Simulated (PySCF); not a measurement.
Method: ωB97X-D3(BJ)/def2-TZVP // B3LYP-D3(BJ)/def2-TZVP run with PySCF. Isolated molecules, 0 K electronic values unless said otherwise. Excitations are Tamm–Dancoff values on a coarser integration grid. The basis has no diffuse functions, so Rydberg states are missing or too high.

Reference species (SMILES): `C#C` (neutral, multiplicity 1).

```yaml
S1 excitation (TDA): 6.78 eV
S1 oscillator strength: 0.000
HOMO: -10.96 eV
```

After one change: the S1 excitation (TDA) falls by 1.65 eV; the S1 oscillator strength is nearly the same; the HOMO rises by 1.48 eV.

What was changed between the two runs? The new species is one of these.
A) `C#CC1CC1`
B) `C#CB(O)O`
C) `C#C[S@@](C)=O`
D) `C#CO[SiH3]`

C, `C#C[S@@](C)=O`
